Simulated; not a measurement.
Input (CCSD(T)/aug-cc-pV(D+d)Z): A basis named .json is the Basis Set Exchange file of that set.

Input:
```yaml
crystal:
  periodic: [false, false, false]
  atoms:
    - {symbol: S, position_ang: [-1.55175709, 0.11465571, 0.05605209]}
    - {symbol: C, position_ang: [-0.00600553, -0.19561927, -0.38176004]}
    - {symbol: S, position_ang: [1.55400916, -0.04129848, 0.08710793]}
basis:
  gaussian:
    orbitals: aug-cc-pV_D+d_Z.json
total_charge: -1
magnetization: {spin_polarized: true, initial_magnetization: 1}
correlation: {method: ccsd_t, electrons: outside_noble_gas}
output: {forces: true}
```

Output:

```
WARN dft: RAYON_NUM_THREADS=1 ignored (pool sized by the plan → 1); use --threads N
Functional definition: HF
integrals: 0.14 GiB planned
862 factors; integrals over basis functions are off by at most 6.7e-4 eV
mean field: 0.34 GiB planned
mean field evaluation 1: about -22663.5459 eV, gradient 1.6e1 eV
mean field evaluation 2: about -22663.5642 eV, gradient 1.6e1 eV
mean field evaluation 4: about -22665.6274 eV, gradient 2.7e0 eV
mean field evaluation 8: about -22665.8062 eV, gradient 3.2e-1 eV
mean field evaluation 16: about -22665.8110 eV, gradient 2.5e-6 eV
mean field evaluation 32: about -22664.2093 eV, gradient 7.8e0 eV
mean field evaluation 64: about -22662.5815 eV, gradient 7.9e0 eV
mean field evaluation 96: about -22662.4004 eV, gradient 8.1e-2 eV
mean field evaluation 128: about -22662.3386 eV, gradient 7.5e-1 eV
mean field evaluation 160: about -22662.4011 eV, gradient 3.5e-3 eV
mean field evaluation 192: about -22662.3429 eV, gradient 1.1e-3 eV
mean field evaluation 224: about -22661.2814 eV, gradient 3.3e0 eV
mean field evaluation 256: about -22662.8812 eV, gradient 8.9e-2 eV
mean field evaluation 288: about -22665.8110 eV, gradient 4.6e-4 eV
mean field evaluation 320: about -22661.5655 eV, gradient 6.7e-2 eV
mean field evaluation 352: about -22662.4011 eV, gradient 4.1e-3 eV
mean field -22665.81100952 eV, -832.9531911612 hartree, gradient 2.3e-6 eV, S^2 0.781778; 10 other end points of the search recorded, 0 dependent functions left out
determinant -22665.81100952 eV, -832.9531911612 hartree, with singles and doubles -22677.49773053 eV, -833.3826702370 hartree
determinant -22664.77465776 eV, -832.9151059367 hartree, with singles and doubles -22676.52039906 eV, -833.3467539680 hartree
determinant -22662.88158655 eV, -832.8455368529 hartree, with singles and doubles -22674.14319583 eV, -833.2593933606 hartree
determinant -22662.40114696 eV, -832.8278810235 hartree, with singles and doubles -22674.64425144 eV, -833.2778068146 hartree
determinant -22662.34288810 eV, -832.8257400499 hartree, with singles and doubles -22674.65389924 eV, -833.2781613647 hartree
11 core orbitals not correlated
reference -22665.81100952 eV, -832.9531911612 hartree; 9, 8 occupied and 67, 68 virtual orbitals, 862 factors
densities: 0.67 GiB planned
second order -10.98990833 eV of doubles, -0.00000000 eV of singles
coupled cluster: 0.48 GiB planned
cycle   1  -11.67988104 eV  change   -1.9e-1 eV  update   2.2e-2
cycle   2  -11.69872548 eV  change   -1.9e-2 eV  update   6.7e-3
cycle   3  -11.70119967 eV  change   -2.5e-3 eV  update   4.1e-3
cycle   4  -11.70326610 eV  change   -2.1e-3 eV  update   2.1e-3
cycle   5  -11.70367375 eV  change   -4.1e-4 eV  update   9.4e-4
cycle   6  -11.70419703 eV  change   -5.2e-4 eV  update   3.7e-4
cycle   7  -11.70422327 eV  change   -2.6e-5 eV  update   1.6e-4
cycle   8  -11.70424226 eV  change   -1.9e-5 eV  update   7.4e-5
cycle   9  -11.70422784 eV  change    1.4e-5 eV  update   3.6e-5
cycle  10  -11.70422068 eV  change    7.2e-6 eV  update   1.4e-5
cycle  11  -11.70422478 eV  change   -4.1e-6 eV  update   6.7e-6
cycle  12  -11.70422474 eV  change    4.4e-8 eV  update   3.4e-6
cycle  13  -11.70422599 eV  change   -1.3e-6 eV  update   1.5e-6
cycle  14  -11.70422591 eV  change    8.6e-8 eV  update   6.6e-7
cycle  15  -11.70422611 eV  change   -2.0e-7 eV  update   2.9e-7
coupled cluster: 0.48 GiB planned
perturbative correction -0.64208308 eV, -0.0235961181 hartree
the calculation of the forces begins
Total energy: -22678.15731871 eV, -833.4069096554 hartree
Atom 0 at    -1.551757     0.114656     0.056052 Å, force    -0.667247     0.152543     0.225241 eV/Å
Atom 1 at    -0.006006    -0.195619    -0.381760 Å, force    -0.007298    -0.237708    -0.463899 eV/Å
Atom 2 at     1.554009    -0.041298     0.087108 Å, force     0.674544     0.085166     0.238658 eV/Å
Dipole moment:     0.000103     0.003357     0.006550 e Å
```
